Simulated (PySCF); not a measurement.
Lewis adducts of Ga(H)3. Gas-phase values, no solvent. One relaxed conformer stands for each flexible species; it need not be the lowest. Strings in code marks are SMILES.

Calculation: PBE-D3(BJ)/def2-TZVP // PBE0-D3(BJ)/def2-SVP in PySCF. 

A: adduct with H2S ([Ga(H)3(H2S)])
B: free base H2S
C: adduct with S(CH3)2
D: free base pyridine (`c1ccncc1`)
E: adduct with CH3CN ([Ga(H)3(CH3CN)])
F: adduct with pyridine ([Ga(H)3(pyridine)])

Task: A design calls for the highest HOMO in this set. Which member fits?

Result: D (-5.83 eV); next is F (-5.99 eV).
